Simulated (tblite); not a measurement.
A tight-binding relaxation on `[CH+]=[C]CCC#N` [radical].

Computed with GFN2-xTB geometry optimisation, gas phase (tblite 0.8.0). Start geometry: from a force field or distance geometry. The command runs a driver script over a list of jobs; the input below is this job's line of settings and its coordinates in Å.

Command:
```bash
OMP_NUM_THREADS=1 python probes_run.py task.json out
```

Input:
```
{"job": {"kind": "relax", "xc": "GFN2-xTB", "basis": "xTB"}, "charge": 1, "multiplicity": 2}
C      2.236900    -0.446500    -0.119300
C      1.072700    -0.504500     0.450600
C      0.195700     0.656200     0.476600
C     -0.978400     0.319400    -0.475600
C     -1.656600    -0.874600     0.033100
N     -2.209300    -1.829700     0.400300
H      3.173500    -0.764100    -0.462500
H      0.609200     1.615300     0.172000
H     -0.270400     0.667500     1.497300
H     -1.674300     1.147500    -0.577400
H     -0.493500     0.016100    -1.421100
```

Output:
```
step      E/eV     max force
  0    -421.13701    7.244
  1    -420.87933   14.733
  2    -421.81845    2.685
  3    -421.89717    3.957
  4    -422.17138    1.788
  5    -422.33014    0.921
  6    -422.37630    0.729
  7    -422.41203    0.670
  8    -422.44197    0.554
  9    -422.47509    0.524
... (57 lines left out)
 67    -422.67040    0.121
 68    -422.67075    0.080
 69    -422.67089    0.046
 70    -422.67095    0.027
 71    -422.67101    0.020
 72    -422.67108    0.051
 73    -422.67113    0.038
 74    -422.67116    0.030
 75    -422.67117    0.010
 76    -422.67117    0.007
```

«max force» is the largest atomic force in eV/Å.

From which step on does the largest force stay under 0.1 eV/Å, and how much energy is left to gain from there?

From step 68 (0.080 eV/Å), 0.4 meV above the end.

Main results: energy lowered by 35.4 kcal/mol over 76 steps; largest atomic force 0.007 eV/Å at the end.

Where do the atoms end?

0.365 Å rms from the input after alignment:
```
atom  x, y, z in Å
C1     2.3089   -0.7111   -0.0056
C2     1.3143   -0.0368    0.1764
C3     0.1456    0.7461    0.3867
C4    -1.0682    0.3436   -0.4382
C5    -1.5461   -0.9689   -0.0712
N6    -1.9244   -1.9923    0.2482
H7     3.1802   -1.2919   -0.1493
H8     0.3954    1.7996    0.1574
H9    -0.0797    0.7772    1.4667
H10   -1.8912    1.0504   -0.2887
H11   -0.8294    0.2868   -1.5084
```

Time: 0.25 s. Hardware: an Arm Neoverse V2 with one thread, on a shared host.
Labels such as C1 count atoms from 1, the log's own numbers from 0.
